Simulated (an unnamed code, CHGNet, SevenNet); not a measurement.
**Chalcopyrite ZnSnAs2: properties by level of theory**

```tsv
level (code)	lattice parameter a (Å)	lattice parameter c (Å)
CHGNet 0.3.0 (CHGNet)	5.937	12.019
SevenNet-0 (SevenNet)	5.935	11.981
SevenNet-l3i5 (SevenNet)	5.933	11.998
LDA (unnamed code)	5.780	11.621
PBE (unnamed code)	5.937	11.926
PBEsol (unnamed code)	5.838	11.740
```

The unnamed code's density-functional and Hartree–Fock values are scalar-relativistic unless marked +SOC, with PAW data made under PBE.

Computed values are for the static lattice.

The unnamed code is a quantum-chemistry and plane-wave program.
